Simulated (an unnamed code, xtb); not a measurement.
# Ranking isomers of C2NP

4 gas-phase structures of C2NP, found in a search over its isomers (lower ones may exist). Each was relaxed with GFN2-xTB:

A. `[C]=C1N=P1`, a singlet
B. `[C-]#[N+]C#P`, a singlet
C. `N#CC#P`, a singlet
D. a singlet given by its coordinates

D (Å):

```xyz
4

C    -2.0488    3.2877   -0.5431
C    -1.1744    2.5874    0.5265
N    -2.4947    2.9511    0.5999
P     0.2821    2.0335    0.8163
```

Close contacts (Å): C1–C2 1.55, C1–N3 1.27, C2–N3 1.37, C2–P4 1.58.

Question: Estimate their order in r2SCAN-D4/def2-SVP energy at these geometries, lowest first.

Answer: Calculated order at r2SCAN-D4/def2-SVP: C (0.000), B (0.950), D (2.573), A (4.445) eV.

Energies above the lowest of each column, in eV; the last columns are at B3LYP-D3(BJ)/def2-SVP geometries and were run for some of them only (a dash: not run or not comparable):

```csv
structure,GFN2-xTB,HF/STO-3G,r2SCAN-D4/def2-SVP,B3LYP-D3(BJ)/def2-SVP,CCSD(T)/def2-TZVPP
C,0.000,0.000,0.000,0.000,0.000
B,0.842,1.102,0.950,0.915,1.065
D,2.541,2.910,2.573,relaxes to B,–
A,2.729,4.507,4.445,–,–
```

Every level run on C puts it lowest or level with the lowest. Frequencies (B3LYP-D3(BJ)/def2-SVP) were run for B, C alone.

Over these structures GFN2-xTB departs from r2SCAN-D4/def2-SVP by 0.626 eV on average once a common shift is removed. The r2SCAN-D4/def2-SVP energy: about 2.8 s on a shared host (unnamed code).

Hardware for the timed run behind this: one thread of AMD EPYC (Zen 3). The machine was shared, and the unnamed code was a development build.
